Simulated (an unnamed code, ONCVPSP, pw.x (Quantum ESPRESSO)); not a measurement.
**From atom to crystal: ONCV potential for curium (Cm)**

curium, optimised norm-conserving Vanderbilt (ONCV), made with ONCVPSP 4.0.1 (PBE, scalar-relativistic). Core [Xe] 4f14 5d10, reference 5f7 6s2 6p6 6d1 7s2. Waves: 6s+7s: rc 2.30 bohr, ncon 3, nbas 6, qcut 5.1 1/bohr, 2 projectors; 6p: rc 2.45 bohr, ncon 3, nbas 6, qcut 5.2 1/bohr, 2 projectors, debl 2.2 Ha; 6d: rc 3.55 bohr, ncon 4, nbas 8, qcut 4 1/bohr, 2 projectors, debl 1.1 Ha; 5f: rc 1.70 bohr, ncon 4, nbas 9, qcut 10.9 1/bohr, 2 projectors, debl 1.6 Ha. Local part: polynomial inside 1.60 bohr (lpopt 1, dvloc0 4 Ha). Core correction: Teter function, fcfact 5.25, rcfact 1.55.

Atomic tests: cutoffs needed: 44 Ha and 50 Ha (the cutoffs (Ha) at which the residual kinetic energy of the hardest occupied pseudo-wave falls to 1 and 0.1 mHa per electron); ghost test: no bound ghost flagged; GHOST(+) flagged for d at 294.8 eV; configuration tests: 1 of 4 tests not solved or not reliable.

Crystal test: bcc Cm in pw.x 7.5, no spin, 12³ k-points, Fermi–Dirac smearing 0.01 Ry, cutoffs 115/460 Ry. The reference is all-electron LAPW (unnamed code) with the same functional, mesh and smearing; V0 and B0 come from Birch–Murnaghan fits to the pressures at five volumes. Errors are pseudo minus all-electron; Δ is the rms difference of the E(V) curves that follow from these fits, minima aligned, over ±6 % about the mean V0. Mesh and smearing are coarse, so the numbers serve the comparison and aren't converged zero-temperature values; the lattice is a test structure that the element need not adopt. Spin polarisation and strong correlation are left out, which matters for this element.

The all-electron pressure does not pass through zero within these volumes, so pressures are compared.

Problem. How far does the potential miss the all-electron equation of state?

Solution. mean pressure error (GPa): -0.16. The largest radius (3.55 bohr) exceeds half the bond length (3.20 bohr), so the spheres overlap, which is one possible source of error among others. Atomic configuration tests: 1 of 4 tests not solved or not reliable.

```tsv
V (Å³/atom)	P all-electron (GPa)	P pseudo (GPa)
28.474	-12.71	-12.85
29.224	-12.40	-12.54
29.973	-12.09	-12.26
30.722	-11.78	-11.94
31.472	-11.48	-11.65
```

Problem. At the middle volume, how do free energy and pressure move when the wave cutoff is lowered (ecutrho kept at four times it)?

Solution.

```csv
cutoff (Ry),shift of F (meV/atom),shift of P (GPa)
52,+26905.0,-439.88
69,+4313.6,-138.53
92,+97.8,-6.56
```

The run at the middle volume (72 k-points, 9 iterations) took about 32 s on one core of a shared host (AMD EPYC 9R45 96-Core Processor, 96 threads, 376 GiB, load 25).
